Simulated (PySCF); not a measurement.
**Computed properties of CF4, SMILES FC(F)(F)F**

CF₄, SMILES C(F)(F)(F)F. The structure is a stationary point at B3LYP-D3(BJ)/def2-SVP. The molecule has only one conformer. All values are computed for the isolated molecule unless a solvent is named; none is compared with measurement here.

**Structure.** The optimised structure has Td symmetry. All 9 harmonic modes at B3LYP-D3(BJ)/def2-SVP (PySCF) are real, so it is a minimum. All four C–F bonds are equal by symmetry, at 1.323 Å.

**Vibrations.** The strongest infrared lines (harmonic, unscaled, degenerate partners summed) lie at 1305 cm⁻¹ (1304 km/mol, C 79 %, F 21 %), 630 cm⁻¹ (15 km/mol, F 93 %). The softest mode is at 437 cm⁻¹ and the zero-point energy is 10.9 kcal/mol.

**Electronic structure.** CAM-B3LYP/def2-TZVPD (PySCF) places the frontier levels at -14.30 and 0.80 eV, a gap of 15.10 eV, and gives a dipole moment of 0.00 D and a mean polarisability of 19.4 bohr³. PBE/def2-TZVPD (PySCF) at the same geometry gives -10.41 and -0.16 eV, so its gap is 4.85 eV narrower. An orbital gap is neither the optical nor the fundamental gap.

**Excitations.** TDDFT-PBE0/def2-SVPD (PySCF) has S1 at 12.19 eV (102 nm, f = 0.000, dark); the most intense of the 10 singlets computed lies at 13.43 eV (f = 0.42). Strengths of degenerate partners are summed. T1 (TDA) is at 12.01 eV. TDDFT-PBE/def2-SVPD (PySCF) puts S1 at 10.65 eV. No vertical singlet excitation falls in the visible range (under 3.1 eV).

**NMR.** GIAO shifts at PBE0/pcSseg-2 (PySCF) (non-relativistic, atoms alike by connectivity averaged): ¹³C at 136.2 ppm against TMS; ¹⁹F at -76.5 ppm against CFCl3.

**Solvation.** SMD-B3LYP/6-31G* (PySCF) gives 3.4 kcal/mol in water, 0.8 kcal/mol in ethanol, 1.2 kcal/mol in tetrahydrofuran (1 M in both phases, gas-phase geometry); of these solvents ethanol holds the molecule best.
